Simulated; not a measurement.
A nudged elastic band was laid between two geometries of AlH5NO (8 atoms, charge 1, multiplicity 1).

Theory: RKS BLYP-D4/cc-pVDZ.

```
movable images  : 5
climbing image  : yes
spring          : 5.0 eV/Å²
optimiser       : quadratic models (default)
start path      : IDPP
force threshold : 0.05 eV/Å
iteration limit : 60
end points      : relaxed
```

First end point:

```xyz
8
Properties=species:S:1:pos:R:3
N -1.042 0.679 -0.934
Al 0.103 0.691 0.403
O 0.857 -1.092 0.550
H -1.278 -0.103 -1.554
H -1.584 1.507 -1.211
H 0.764 1.553 1.525
H 1.534 -1.352 1.216
H 0.645 -1.884 0.005
```

Last end point:

```xyz
8
Properties=species:S:1:pos:R:3
N -1.041 0.682 -0.933
Al 0.103 0.685 0.406
O 0.863 -1.095 0.545
H -1.583 1.514 -1.197
H -1.281 -0.091 -1.562
H 0.754 1.549 1.532
H 1.544 -1.357 1.207
H 0.643 -1.887 0.003
```

Question: Which bonds break or form, and what moves?

Answer: No bond is made or broken. The dihedral H4–N1–Al2–O3 goes from -1 to 179°. The two ends are copies of one structure, up to a mirror image or an exchange of like atoms.

Question: What energy profile does the band end with?

Answer: The forces met the threshold. The highest image is number 3 of 0 to 6, 20.0 kJ/mol above the ends, which have the same energy within 2 meV. A vibrational analysis at the climbing image gives one clearly imaginary mode, 307i cm⁻¹: a first-order saddle point. Limits of this set-up: the dipole of an ion depends on the origin.

```csv
image,path coordinate (Å),energy (kJ/mol),dihedral H4–N1–Al2–O3 (°)
0,0.00,0.0,-1
1,0.61,3.3,34
2,1.22,13.9,74
3,1.82,20.0,110
4,2.42,14.1,137
5,3.01,3.8,158
6,3.60,0.0,179
```

Question: What is the geometry of the highest image?

Answer: 
```xyz
8
Properties=species:S:1:pos:R:3:forces:R:3
N -1.302 0.278 -0.664 0.04 0.03 -0.01
Al -0.142 0.462 0.677 0.00 -0.01 0.00
O 1.327 -0.646 0.071 -0.01 0.02 0.02
H -2.179 -0.247 -0.549 -0.03 -0.02 0.01
H -1.498 1.069 -1.294 -0.02 0.01 -0.02
H 0.327 1.037 2.057 0.00 0.00 0.00
H 2.191 -0.844 0.500 0.01 0.00 0.00
H 1.276 -1.109 -0.798 0.00 -0.01 -0.01
```

Question: What are the harmonic wavenumbers there?

Answer: 307i, 158, 329, 379, 413, 440, 494, 526, 660, 692, 817, 1494, 1555, 1964, 3410, 3478, 3535, 3631 cm⁻¹.

Run time: 39 s on 1 thread of Intel(R) Xeon(R) Platinum 8488C (Sapphire Rapids), with other jobs on the host, peak memory 0.16 GiB.
